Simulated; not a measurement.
# Cd3Ge: from a trial structure to a relaxed crystal

Method: DFT PBE, scalar-relativistic, plane waves, PAW.

Cd3Ge was placed on the BiF3 (D0_3) structure type (Fm-3m, No. 225), with Ge in place of Bi, Cd in place of F, at a guessed volume.

Input of the last, converged step (default PAW datasets):

```yaml
crystal:
  lattice:
    - [0.0, 3.5509603323, 3.5509603323]
    - [3.5509603323, 0.0, 3.5509603323]
    - [3.5509603323, 3.5509603323, 0.0]
  atoms:
    - { symbol: Cd, position: [0.5, 0.5, 0.5] }
    - { symbol: Cd, position: [0.25, 0.25, 0.25] }
    - { symbol: Cd, position: [0.75, 0.75, 0.75] }
    - { symbol: Ge, position: [0.0, 0.0, 0.0] }
basis:
  ecutwfc: 420
kpoints:
  mp_grid: { grid: [12, 12, 12] }
hamiltonian:
  xc: pbe
scf:
  occupations: { method: gaussian, width: 0.1 }
output:
  forces: true
  stress: true
  eigenvalues: true
relax:
  adjacent_minimum: "off"
  f_tol: 0.01
  max_steps: 80
  cell: { stress_tol: 0.05 }
```

Launched as:

```bash
dft run input.yaml --threads 1 --pin off --max-ram 2560MiB --backend cpu --events-out ev --progress --plain --runs-dir out
```

The run took 27 s on 1 thread of Arm Neoverse V2 (shared host), peak memory 0.49 GiB.

End of the output:

```
SCF converged after 4 iterations
Free energy (F): -29057.703449 eV
Harris-Foulkes:  -29057.703449 eV  (|F-HF|=7.28e-12)
Internal energy: -29057.694941 eV  (E = F + TS)
E sigma→0 (E₀):  -29057.699195 eV
Entropy (-TS):   -0.008508 eV (-2.127 meV/atom)
Fermi energy:    12.654071 eV
--- Per-component energies (eV) ---
  E_band       = -1381.901251
  E_kinetic    = 1623.250012
  E_local      = -11377.003818  (includes V_loc(G=0)·N_el)
  E_nonlocal   = 511.222616
  E_hartree    = 5255.746362
  E_xc         = -605.832291
  E_vxc        = -729.399557  (∫ρ·V_xc dr)
  E_paw        = -14262.576073  (= ΣΔE_a)
  E_vpaw       = -1921.463704  (= ΣTr[D̂ρ^β])
  E_aug_tail   = 0.000313  (compensation charges beyond the density's cutoff)
  E_ewald      = -10202.502060
  E_smearing   = -0.008508  (= −TS)
  E_closure    =  0.000000  (closes the sum)
  Σ components = -29057.703449   (vs F -29057.703449, Δ=0.00e0)
--- Forces (eV/Å), atoms counted from 1 ---
  atom   1  Cd     0.00000000     0.00000000     0.00000000
  atom   2  Cd     0.00000000     0.00000000     0.00000000
  atom   3  Cd     0.00000000     0.00000000     0.00000000
  atom   4  Ge     0.00000000     0.00000000     0.00000000
  max |Σ_I F_I| component: 3.64e-17 eV/Å
--- Stress (GPa, compression-positive) ---
       -0.028845       0.000000       0.000000
        0.000000      -0.028845       0.000000
        0.000000       0.000000      -0.028845
  P = ⅓ Tr σ = -0.0288 GPa (-0.288 kbar)
--- Relaxed structure (1 steps of the walk, 1 accepted, 1 SCFs on fresh bases) ---
  F+E_penalty+E_count = -29057.70344938 eV   max|allowed force component| = 2.053e-17 eV/Å   (the final SCF, on the basis selected at the relaxed cell)
  cell:  # Å, volume = 89.5504 Å³
    - [0.0, 3.550960, 3.550960]
    - [3.550960, 0.0, 3.550960]
    - [3.550960, 3.550960, 0.0]
  atoms:
    - { symbol: Cd, position: [0.5, 0.5, 0.5] }
    - { symbol: Cd, position: [0.25, 0.25, 0.25] }
    - { symbol: Cd, position: [0.75, 0.75, 0.75] }
    - { symbol: Ge, position: [0.0, 0.0, 0.0] }
```

Absolute energies hang on the potentials; compare differences alone.

The result has space group Fm-3m (No. 225). Cd on Wyckoff site b (1 atom of the primitive cell) has 8 Cd at 3.08 Å and 6 Ge at 3.55 Å; Cd on Wyckoff site c (2 atoms of the primitive cell) is coordinated by 4 Cd at 3.08 Å, 4 Ge at 3.08 Å and 6 Cd at 3.55 Å; Ge is coordinated by 8 Cd at 3.08 Å and 6 Cd at 3.55 Å.

Against the elements it lies at 0.16 eV/atom. Formation energies are uncorrected and refer to the elements' standard structures at the same level.

For metals, differences of a few meV/atom aren't resolved.

Symmetry constrained the relaxation, so the result can be a saddle point.